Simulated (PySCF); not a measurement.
How PBE and PBE0 compare on the dipole moment of organic and small non-metal molecules.

Values in D, from PySCF. Where two bases are given, the first is that of PBE. PBE0 is a level with its own limits.

```
system                          basis   PBE  PBE0  PBE − PBE0
--------------------------  ---------  ----  ----  ----------
hexafluorobenzene singlet   def2-TZVP  0.00  0.00        0.00
iodoethane singlet          def2-TZVP  2.00  2.07       -0.07
F[C]F singlet               def2-TZVP  0.84  0.71        0.13
TTF singlet                 def2-TZVP  0.00  0.00        0.00
chloromethane singlet       def2-TZVP  1.83  1.91       -0.08
vinylene carbonate singlet  def2-TZVP  4.39  4.59       -0.20
C=Cc1ccc(OC)cc1 singlet      def2-SVP  1.79  1.68        0.12
Fc1ccc(F)s1 singlet         def2-TZVP  0.96  1.08       -0.12
CC(C)CO singlet             def2-TZVP  1.58  1.65       -0.07
C=CCCC(F)(F)F singlet       def2-TZVP  2.09  2.26       -0.17
```

What do these rows say about the size and sign of the difference from PBE0?

The mean difference from PBE0 is -0.05 D (median -0.07) and the mean absolute one 0.10 D (median 0.10); PBE lies above in 3 and below in 7 of 10 cases. It is closest for TTF singlet (0.00), hexafluorobenzene singlet (0.00), iodoethane singlet (-0.07) and furthest off for vinylene carbonate singlet (-0.20), C=CCCC(F)(F)F singlet (-0.17), F[C]F singlet (0.13).
